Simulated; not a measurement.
Input file:

```yaml
crystal:
  periodic: [false, false, false]
  atoms:
    - {symbol: Al, position_ang: [0.000000, 0.000000, 0.000000]}
    - {symbol: Al, position_ang: [0.000000, 0.000000, 2.508600]}
basis:
  gaussian: {orbitals: def2-mTZVP}
total_charge: 1
magnetization: {spin_polarized: false, initial_magnetization: 5}
hamiltonian: {xc: {name: PBE}}
correlation: {method: ccsdt, electrons: valence}
scf: {lower_state_search: off}
output: {forces: true}
```

```sh
$ dft run in.yaml --threads 1 --pin off --events-out ev --progress --plain --max-ram 2393MiB
```

**Question.** Roughly how long does this take on 1 thread of Arm Neoverse V1, shared host, and how much host memory?

**Answer.** 10 s wall and 0.19 GiB.

```
these checks for a lower state are left out or cut short: starts, cluster_reference, orbital_swaps, neighbouring_geometries, increment
639 factors; integrals over basis functions are off by at most 8.2e-8 eV
mean field evaluation 1: about -13170.2790 eV, gradient 7.8e0 eV
mean field evaluation 2: about -13170.2765 eV, gradient 7.8e0 eV
mean field evaluation 4: about -13170.9012 eV, gradient 6.0e-1 eV
mean field evaluation 8: about -13170.9019 eV, gradient 2.2e-3 eV
mean field -13170.90187144 eV, -484.0217162175 hartree, gradient 1.7e-6 eV, S^2 8.750000; 0 other end points of the search recorded, 0 dependent functions left out
10 core orbitals not correlated: weight in the atoms' cores, before any rotation towards them, 1.000 or more for the frozen orbitals, at most 0.000 for the correlated occupied ones
reference -13152.93183591 eV, -483.3613295924 hartree; 5, 0 occupied and 29, 34 virtual orbitals, 639 factors
second order -0.66336731 eV of doubles, -0.11128024 eV of singles
cycle   1  -0.93502394 eV  change   -1.6e-1 eV  update   5.1e-2
cycle   2  -1.04967751 eV  change   -1.1e-1 eV  update   2.4e-2
cycle   3  -1.04886637 eV  change    8.1e-4 eV  update   5.5e-3
cycle   4  -1.05283271 eV  change   -4.0e-3 eV  update   2.1e-3
cycle   5  -1.05207856 eV  change    7.5e-4 eV  update   7.5e-4
cycle   6  -1.05195751 eV  change    1.2e-4 eV  update   1.5e-4
cycle   7  -1.05201483 eV  change   -5.7e-5 eV  update   3.7e-5
cycle   8  -1.05201063 eV  change    4.2e-6 eV  update   1.0e-5
cycle   9  -1.05200537 eV  change    5.3e-6 eV  update   2.3e-6
cycle  10  -1.05200673 eV  change   -1.4e-6 eV  update   5.8e-7
cycle  11  -1.05200665 eV  change    8.1e-8 eV  update   1.3e-7
the calculation of the forces begins
mean field evaluation 16: about -13152.9318 eV, gradient 2.4e1 eV
Total energy: -13153.98384256 eV, -483.3999901235 hartree
Atom 0 at     0.000000     0.000000     0.000000 Å, force     0.000000    -0.000000    -0.621546 eV/Å
Atom 1 at     0.000000     0.000000     2.508600 Å, force     0.000000     0.000000     0.621546 eV/Å
Dipole moment:     0.000000    -0.000000     0.000000 e Å
Checks for a lower state left out: starts, cluster_reference, orbital_swaps, neighbouring_geometries, increment
```

Forces (eV/Å):
```
Al   0.000  0.000 -0.622
Al   0.000  0.000  0.622
```
